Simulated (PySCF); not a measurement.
Isomers of C5H10O, mass 86.073 u with the commonest isotopes. Level of theory: PBE0-D3(BJ)/def2-SVP geometry optimisation, gas phase (PySCF). One conformer each, none proved a minimum here; rigid rotors.

Problem. Order these by rotational constant B, smallest first.
A. `[CH3:1][CH:2]([CH3:3])[C@H:4]1[CH2:5][O:6]1` with C1–C2–C4–C5 94° (2-isopropyloxirane)
B. `[CH2:1]=[CH:2][C@H:3]([CH3:4])[CH2:5][OH:6]` with C1–C2–C3–C4 -138°, C2–C3–C5–O6 -60°, C3–C5–O6–H 50°
C. `[CH2:1]=[CH:2][O:3][CH:4]([CH3:5])[CH3:6]` with C1–C2–O3–C4 1°, C2–O3–C4–C5 -158°

Solution. C (2441 MHz), A (2667 MHz), B (3495 MHz).

Problem. Order these by rotational constant A, smallest first.
A. `[CH2:1]=[CH:2][O:3][CH:4]([CH3:5])[CH3:6]` with C1–C2–O3–C4 1°, C2–O3–C4–C5 -158° (vinyl isopropyl ether)
B. `[CH2:1]=[CH:2][C@H:3]([CH3:4])[CH2:5][OH:6]` with C1–C2–C3–C4 -138°, C2–C3–C5–O6 -60°, C3–C5–O6–H 50°
C. `[CH3:1][CH:2]([CH3:3])[C@H:4]1[CH2:5][O:6]1` with C1–C2–C4–C5 94° (2-isopropyloxirane)

Solution. B (3575 MHz), C (6036 MHz), A (6319 MHz).

Problem. Order these by radius of gyration √(Σ m r²/M), largest first.
A. `[CH2:1]=[CH:2][O:3][CH:4]([CH3:5])[CH3:6]` with C1–C2–O3–C4 1°, C2–O3–C4–C5 -158° (vinyl isopropyl ether)
B. `[CH3:1][CH:2]([CH3:3])[C@H:4]1[CH2:5][O:6]1` with C1–C2–C4–C5 94°
C. `[CH2:1]=[CH:2][C@H:3]([CH3:4])[CH2:5][OH:6]` with C1–C2–C3–C4 -138°, C2–C3–C5–O6 -60°, C3–C5–O6–H 50° (2-methyl-3-buten-1-ol)

Solution. C (1.782 Å), A (1.763 Å), B (1.740 Å).

```tsv
SMILES	point group	Ia (u·Å²)	Ib (u·Å²)	Ic (u·Å²)	κ	μa (D)	μb (D)	μc (D)
CC(C)[C@H]1CO1	C1	83.73	189.49	247.68	-0.69	0.91	1.58	0.14
C=COC(C)C	C1	79.98	207.05	247.73	-0.81	0.72	0.57	0.45
C=C[C@H](C)CO	C1	141.35	144.60	260.71	0.90	1.40	0.78	0.54
```

Timing: 3 timed runs behind this (PBE0-D3(BJ)/def2-SVP geometry optimisation; inputs of 16 atoms) needed 34 to 64 s of wall time each, on one thread of Arm Neoverse V2 or Intel Xeon Platinum 8259CL. The hosts were shared, so the times are rough.
